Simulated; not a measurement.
Inside a calculation. Method: Pariser-Parr-Pople SCF with singles CI, for the molecule Nc1ccoc1 (SMILES; centres numbered as the heavy atoms are written). Computed by a small Python program that keeps every step. Settings: charge = 0, gamma = MN, start = core, damping = 0.5, iteration cap = 55, excitations kept = 4. Command: `OMP_NUM_THREADS=1 python calculate.py 20541 20542 out.jsonl` (the two numbers bound the seeds that draw the settings). One thread of a shared host (Intel(R) Xeon(R) Processor @ 2.60GHz), about 0.01 s of CPU time with the checks. Later iterations appear only in the table of the cycle.

## PPP integrals

Centres (angstrom, eV; a flat drawing with bonds scaled to 1.40 angstrom):

| centre | x | y | core charge z | W | gamma_rr |
|---|---|---|---|---|---|
| 1N | 2.1590 | 0.0000 | 2 | 27.7000 | 17.3500 |
| 2C | 0.7590 | 0.0000 | 1 | 10.9300 | 10.1500 |
| 3C | -0.0640 | 1.1330 | 1 | 10.9300 | 10.1500 |
| 4C | -1.3950 | 0.7000 | 1 | 10.9300 | 10.1500 |
| 5O | -1.3950 | -0.7000 | 2 | 29.9500 | 23.3500 |
| 6C | -0.0640 | -1.1330 | 1 | 10.9300 | 10.1500 |

Resonance integrals (eV):

| i | j | beta |
|---|---|---|
| 1 | 2 | -2.2700 |
| 2 | 3 | -2.3900 |
| 3 | 4 | -2.3900 |
| 4 | 5 | -2.2200 |
| 5 | 6 | -2.2200 |
| 6 | 2 | -2.3900 |

Mataga-Nishimoto: gamma = 14.399645/(R + a), a = 2 x 14.399645/(gamma_rr + gamma_ss); H_rr = -W_r - sum_(s != r) z_s gamma_rs; H_rs = beta for bonds.

repulsion gamma_rs (eV), lower triangle:
```
         1N       2C       3C       4C       5O       6C
1N  17.3500
2C   5.8840  10.1500
3C   4.0650   5.1080  10.1500
4C   3.0837   3.9092   5.1093  10.1500
5O   3.3256   4.6085   4.6080   6.3724  23.3500
6C   4.0650   5.1080   3.9080   3.9087   6.3734  10.1500
```

core matrix H (eV), lower triangle:
```
          1N        2C        3C        4C        5O        6C
1N  -51.4491
2C   -2.2700  -46.0402
3C    0.0000   -2.3900  -42.4012
4C    0.0000    0.0000   -2.3900  -42.7695
5O    0.0000    0.0000    0.0000   -2.2200  -58.5636
6C    0.0000   -2.3900    0.0000    0.0000   -2.2200  -44.7315
```

## Starting guess

pi electrons, sum of z_r less the charge = 8

Orbitals of the core matrix H.

P at the start, lower triangle:
```
         1N       2C       3C       4C      5O      6C
1N   1.9589
2C   0.1760   1.2356
3C  -0.1050   0.5409   0.9135
4C  -0.0599   0.1521   0.7893   0.8266
5O   0.0343  -0.1306  -0.0607   0.2211  1.9444
6C  -0.1835   0.7621  -0.2496  -0.5209  0.1932  1.1210
```

## Iteration 1: Fock matrix

F_rr = H_rr + P_rr gamma_rr / 2 + sum_(s != r) P_ss gamma_rs; F_rs = H_rs - P_rs gamma_rs / 2; E = tr P (H + F) / 2 + core repulsion sum_(r<s) z_r z_s gamma_rs.

F (eV), lower triangle:
```
         1N       2C       3C       4C       5O       6C
1N  -9.8995
2C  -2.7879  -5.6590
3C   0.2135  -3.7714  -5.9269
4C   0.0924  -0.2973  -4.4063  -6.2641
5O  -0.0571   0.3008   0.1399  -2.9246  -7.0326
6C   0.3731  -4.3363   0.4876   1.0180  -2.8357  -5.5748
```

pi energy = -125.5334 eV

## Iteration 1: orbitals and new P

Diagonalise F (the basis is taken as orthonormal) and form P = 2 sum c c over the lowest orbitals; 0.5 of the old P is kept.

orbital energies (eV): -13.3364  -10.8875  -9.2085  -7.6897  -0.4130  1.1783

P after iteration 1, lower triangle:
```
         1N       2C       3C       4C      5O      6C
1N   1.9414
2C   0.2177   1.1741
3C  -0.1306   0.5596   1.0179
4C  -0.0238   0.0259   0.7569   0.9739
5O   0.0584  -0.1868  -0.1757   0.3922  1.7377
6C  -0.2011   0.7404  -0.1897  -0.4426  0.3467  1.1550
```

## Iteration 2: Fock matrix

As before.

F (eV), lower triangle:
```
          1N       2C       3C       4C       5O       6C
1N  -10.0838
2C   -2.9104  -5.7439
3C    0.2654  -3.8191  -5.8494
4C    0.0366  -0.0507  -4.3237  -6.4618
5O   -0.0971   0.4304   0.4047  -3.4698  -8.1507
6C    0.4088  -4.2810   0.3706   0.8650  -3.3249  -6.1210
```

pi energy = -127.0255 eV

## Iteration 2: orbitals and new P

As before.

orbital energies (eV): -13.7292  -11.3979  -9.7297  -8.3391  -0.2922  1.0777

P after iteration 2, lower triangle:
```
         1N       2C       3C       4C      5O      6C
1N   1.9275
2C   0.2487   1.1325
3C  -0.1493   0.5728   1.0745
4C  -0.0031  -0.0419   0.7355   1.0589
5O   0.0730  -0.2171  -0.2368   0.4809  1.6220
6C  -0.2133   0.7226  -0.1506  -0.4034  0.4291  1.1845
```

## Convergence

Stop when output and input P, before any damping, agree to 1e-7.

Course of the cycle:

| iteration | E (eV) | largest \|P(out) - P(in)\| |
|---|---|---|
| 1 | -125.533359 | 4.13e-01 |
| 2 | -127.025504 | 2.31e-01 |
| 3 | -127.915769 | 1.26e-01 |
| 4 | -128.404562 | 6.83e-02 |
| 5 | -128.662704 | 3.71e-02 |
| 6 | -128.796328 | 2.02e-02 |
| 7 | -128.864737 | 1.12e-02 |
| 8 | -128.899534 | 6.24e-03 |
| 9 | -128.917165 | 4.02e-03 |
| 10 | -128.926076 | 2.61e-03 |
| 11 | -128.930572 | 1.69e-03 |
| ... | ... | ... |
| 31 | -128.935137 | 1.86e-06 |
| 32 | -128.935137 | 1.35e-06 |
| 33 | -128.935137 | 9.82e-07 |
| 34 | -128.935137 | 7.13e-07 |
| 35 | -128.935137 | 5.18e-07 |
| 36 | -128.935137 | 3.76e-07 |
| 37 | -128.935137 | 2.73e-07 |
| 38 | -128.935137 | 1.98e-07 |
| 39 | -128.935137 | 1.44e-07 |
| 40 | -128.935137 | 1.04e-07 |
| 41 | -128.935137 | 7.57e-08 |

Converged in 41 iterations.

## Converged orbitals

Charges are z - P_rr.

orbital energies (eV): -14.5218  -12.3766  -9.9712  -8.9120  -0.2256  0.9874

coefficients:
```
       MO1      MO2      MO3      MO4      MO5      MO6
1N  0.2606   0.7058  -0.1584   0.5957   0.0849  -0.2161
2C  0.3951   0.4437   0.0457  -0.4198  -0.2181   0.6490
3C  0.3060   0.1032   0.6368  -0.2480  -0.3218  -0.5703
4C  0.4055  -0.2676   0.5117   0.2975   0.5760   0.2861
5O  0.5717  -0.4709  -0.3168   0.3041  -0.5079   0.0222
6C  0.4371  -0.0299  -0.4530  -0.4758   0.5019  -0.3529
```

pi charges: 1N 0.1078, 2C -0.0626, 3C -0.1425, 4C -0.1727, 5O 0.5170, 6C -0.2471

## Singles CI, singlets

Over the 4 single excitations with the smallest orbital gaps: A = (e_a - e_i) delta + 2 (ia|jb) - (ij|ab), with (pq|rs) = sum c_mp c_mq gamma_mn c_nr c_ns. f = 2/3 w |mu|^2 in atomic units, mu = sqrt2 sum c_ia sum_m c_mi c_ma R_m.

singlet CI matrix (eV), lower triangle:
```
         4>5     3>5     4>6     3>6
4>5   5.5355
3>5  -0.1599  6.4866
4>6  -0.1786  0.4040  6.2966
3>6  -0.5649  0.2518  0.0482  7.3088
```

singlet excitation energies (eV): 5.3442  5.9763  6.7218  7.5853

oscillator strengths: 0.1787  0.0306  0.8593  0.6591

## Singles CI, triplets

Over the 4 single excitations with the smallest orbital gaps: A = (e_a - e_i) delta - (ij|ab), with (pq|rs) = sum c_mp c_mq gamma_mn c_nr c_ns.

triplet CI matrix (eV), lower triangle:
```
         4>5      3>5     4>6     3>6
4>5   3.2307
3>5  -0.0836   3.4568
4>6   0.5286   0.1773  4.2722
3>6   0.1773  -0.4876  0.3054  5.3429
```

triplet excitation energies (eV): 2.9591  3.3465  4.4415  5.5555
